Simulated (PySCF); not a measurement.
Cost against size for one kind of job: PySCF, PBE0-D3(BJ)/def2-SVP geometry optimisation, gas phase; work: geometry optimisation from a GFN2-xTB start shaken at random. Hardware: one thread, Arm Neoverse V1 (aarch64) (shared host). Times come from a shared host and carry two figures at best. Peak memory is the resident size of the whole Python process, interpreter and libraries included.

```tsv
species (SMILES)	atoms	electrons	basis functions	SCF cycles	gradient evaluations	wall time	peak memory
FP(F)F	4	42	60	33	5	?	?
FP(F)[SiH3]	7	50	79	40	6	11 s	0.33 GiB
BB[AsH2]	8	48	85	50	8	18 s	0.36 GiB
N[SiH2][AsH][SiH3]	12	76	122	57	10	?	?
Nc1ccc([N+](=O)[O-])cc1	16	72	170	134	18	4.1 min	0.69 GiB
```

Estimate the withheld figures.

`FP(F)F`: 4.6 s, 0.28 GiB; `N[SiH2][AsH][SiH3]`: 69 s, 0.53 GiB.

With all rows, how does the wall time grow with the number of basis functions N?

A straight line through log(time) against log(N) has slope 3.9 between N = 60 and 170, and the rows scatter about it by a factor of about 1.1 (standard error of the fit). This is a fit to these rows, whose iteration counts differ, not the method's formal scaling.

Which species took longest, and how many times the shortest run?

`Nc1ccc([N+](=O)[O-])cc1`, at 4.1 min: about 53 times the shortest (4.6 s).
